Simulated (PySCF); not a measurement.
# Calculated properties of `[F][Ti]([F])[F]` [radical]

Compound: TiF₃ (doublet state).
Atom-mapped SMILES: `[F:1][Ti:2]([F:3])[F:4]`

**PBE0-D3(BJ)/def2-SVP geometry optimisation, gas phase (PySCF)**

| Quantity | Value |
| --- | --- |
| Point group | D3h |
| Rotational constants A, B, C | 5.799, 5.724, 2.881 GHz |
| Dipole moment | 0.00 D by symmetry (numerical residue 0.05 D) |

**UKS PBE0, IGLO-III on F, def2-TZVP with a decontracted core on Ti, non-relativistic, mean-field spin-orbit, GIAO (PySCF)**

| Quantity | Value |
| --- | --- |
| Isotropic g value | 1.9690 |
| Principal g values | 1.9527, 1.9533, 2.0009 |
| Spin squared ⟨S²⟩ | 0.752 |
| Largest Mulliken spin population | 1.03 on Ti2 |
| Largest isotropic hyperfine couplings (means over sets of like nuclei) | 47Ti -194.1 (Ti2), 19F -16.3 (F1/F3/F4) MHz |

Monoisotopic mass (most abundant isotopes): 104.9432 u.

The rotational constants are those of an oblate symmetric top; the small spread among constants that symmetry makes equal is optimisation noise. Point group D3h forbids a permanent dipole, so the rigid molecule has no electric-dipole pure rotational spectrum. ⟨S²⟩ is 0.002 above the pure-spin value S(S + 1) = 0.75. At 9.50 GHz, hν = g·μB·B₀ (B₀ the magnetic field) puts the centre of the isotropic spectrum, to first order, at 344.7 mT. g_iso is shifted by -33 ppt from the free-electron value 2.002319; the principal values span 0.0482. With B = h/(8π²I), that is 505.379 GHz u Å² over I, the principal moments of inertia are 87.2, 88.3 and 175.4 u Å² (most abundant isotopes).

For the EPR job (PBE0), time: 47 s of wall time (with the writing of density and orbital grids); peak memory 0.80 GiB. Hardware: an AMD EPYC 9R45 with one thread, no GPU, shared host.
